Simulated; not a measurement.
We consider chalcopyrite AgAlS₂, described by PBEsol (PAW).

Numerical settings: plane-wave cutoff 520 eV, 8×8×8 k mesh, Fermi–Dirac smearing 0.01 eV, no spin polarisation, scalar-relativistic PAW data made under PBE.

The volume scan:

```
V (Å³/atom)  E − E_lowest (meV/atom)
-----------  -----------------------
19.855                          8.31
20.269                          2.00
20.682                          0.00
21.096                          1.85
21.509                          7.13
```

Q: Estimate the bulk modulus and its pressure derivative from these points.

A: V0 = 20.682 Å³/atom, B0 = 74.4 GPa, B′ = 4.7 (fit to the energies at full precision).

Shape and atoms are relaxed at each volume.

Note: the bulk modulus comes from volumes at which shape and atoms were relaxed.

It cost around 15 core-minutes (rough) of CPU time.
